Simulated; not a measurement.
Species: C₂H₂, charge 0, singlet. C2H2 (acetylene, SMILES C#C).
B3LYP-D3(BJ)/def2-TZVP minimum from the program:
```xyz
4

C      0.0000     0.0000    -0.5984
C      0.0000     0.0000     0.5984
H      0.0000     0.0000     1.6611
H      0.0000     0.0000    -1.6611
```
Charge 0, spin multiplicity 1.

Total energies in hartree. UHF or UKS for unpaired electrons; spin-orbit terms are left out. Cores are frozen in correlated methods. No relativity. For partners of very few electrons the exact lower level stands in for a higher one.

```tsv
species	HF/cc-pVTZ	CCSD(T)/cc-pVTZ	HF/cc-pVQZ	CCSD(T)/cc-pVQZ	CCSDT(Q)/cc-pVTZ
1: C2H2 (acetylene, SMILES C#C)	-76.84990	-77.18733	-76.85493	-77.20914	-77.18856
2: C (triplet)	-37.69157	-37.78076	-37.69331	-37.78654	-37.78126
3: H (doublet)	-0.49981	-0.49981	-0.49995	-0.49995	-0.49981
```

Problem. Work out the enthalpy of formation at 298 K (by atomisation, with harmonic B3LYP-D3(BJ) thermal terms and the atoms' measured values of the G2/97 table; no spin-orbit terms) in kcal/mol: take Hartree-Fock from cc-pVQZ, extrapolate the CCSD(T) correlation energy as X^-3 (X = 3, 4), and add CCSDT(Q) - CCSD(T) in cc-pVTZ. The further terms named in the bracket sum to +0.73291 hartree. 1 hartree = 627.51 kcal/mol.

Solution. 
Species 1: correlation (64·(-0.35421) - 27·(-0.33743))/37 = -0.36645; step -0.00123; E1 = -76.85493 + (-0.36645) + (-0.00123) = -77.22261
Species 2: correlation (64·(-0.09323) - 27·(-0.08919))/37 = -0.09618; step -0.00050; E2 = -37.69331 + (-0.09618) + (-0.00050) = -37.78999
Species 3: correlation (64·(0.00000) - 27·(0.00000))/37 = 0.00000; step +0.00000; E3 = -0.49995 + (0.00000) + (+0.00000) = -0.49995
+1·E1 -2·E2 -2·E3 +0.73291 = 0.09018 hartree = 56.6 kcal/mol. Measured: 54.6 kcal/mol, 228.3 kJ/mol (Active Thermochemical Tables 1.112 (ions: stationary electron), as tabulated in the package chemicals); atomic spin-orbit terms, which the calculations lack, would raise the computed values. The composite differs from it by +2.0 kcal/mol; core, relativistic and spin-orbit terms are not in it.
